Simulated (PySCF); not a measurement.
One ligand changed at a time: Pt(CO)3L. Isolated molecules, 0 K electronic values unless said otherwise. One relaxed conformer stands for each flexible species; it need not be the lowest. Multiplicities are imposed; where one is given, others were not computed. Strings in code marks are SMILES.

The numbers are results of B3LYP-D3(BJ)/def2-TZVP // TPSS-D3(BJ)/def2-SVP in PySCF 2.14.0, not measurements. B3LYP has the VWN-RPA correlation part, as in Gaussian. 

```
species                         LUMO (eV)  HOMO–LUMO gap (eV)
------------------------------  ---------  ------------------
L = CO ([Pt(CO)4])                  -1.41                6.16
free ligand CNH                     -0.01                8.99
free ligand NCH (`C#N`)             -0.17                9.89
free ligand N(CH3)3 (`CN(C)C`)          –                 [?]
```

### Question
Fill in the missing entries.

### Answer

- free ligand N(CH3)3 (`CN(C)C`), HOMO–LUMO gap (eV): 6.71
